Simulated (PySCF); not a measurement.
# Which functional comes closest?

Molecule: `InChI=1S/C3H7NO2/c1-2-3-4(5)6/h2-3H2,1H3`.

Bonds (- single, = double, # triple, : aromatic): C1-C2 1.520 Å, C2-C3 1.512 Å, C3-N4 1.502 Å, N4=O5 1.209 Å, N4-O6 1.208 Å. C1 carries H7, H8, H9; C2 carries H10, H11; C3 carries H12, H13. Formal charges: N4 +1, O6 -1.

Geometry PBE0-D3(BJ)/def2-SVP throughout; GIAO in PySCF 2.14.0 with density-fitted response routines, gas phase, one conformer, non-relativistic; equivalent atoms averaged; basis pcSseg-1.

Reference values (measured; solution, not stated per compound (mostly CDCl3 or CCl4); Pretsch, Buehlmann, Badertscher, Structure Determination of Organic Compounds, 4th ed. (2009)): δ(C3) = 77.4 ppm, δ(C2) = 21.2 ppm, δ(C1) = 10.8 ppm, δ(H12/H13) = 4.28 ppm, δ(H10/H11) = 2.01 ppm, δ(H7/H8/H9) = 1.03 ppm. Computed shifts are taken against TMS, calculated as an isolated molecule at each level.

How do the functionals WP04, B97-2, BHandHLYP, CAM-B3LYP, wB97X-D, LC-wPBE perform against the reference? Times are CPU seconds on 1 thread of an Arm Neoverse V2, shared host.

Results:


```
functional                    kind    C3    C2    C1  H12/H13  H10/H11  H7/H8/H9  mean abs. error C  mean abs. error H  core-s
      WP04           global hybrid  79.7  24.6  14.3     3.97     1.83      1.00                3.1               0.17     8.2
     B97-2           global hybrid  76.0  22.2  12.8     3.99     1.82      0.99                1.5               0.17     8.1
 BHandHLYP           global hybrid  77.2  21.4  12.4     3.98     1.83      1.02                0.7               0.16       8
 CAM-B3LYP  range-separated hybrid  79.0  21.8  12.1     3.98     1.82      1.00                1.2               0.17      11
   wB97X-D  range-separated hybrid  77.8  21.5  12.4     3.97     1.79      0.99                0.8               0.19      11
   LC-wPBE  range-separated hybrid  77.5  19.8  11.5     3.92     1.75      0.97                0.7               0.23      16
```

For 13C the closest is BHandHLYP (0.7 ppm, with LC-wPBE, wB97X-D practically level) and the furthest WP04 (3.1 ppm).

For 1H the closest is BHandHLYP (0.16 ppm, with WP04, B97-2, CAM-B3LYP, wB97X-D practically level) and the furthest LC-wPBE (0.23 ppm). One molecule is a small sample, and vibrational and solvent effects are absent from the calculation.
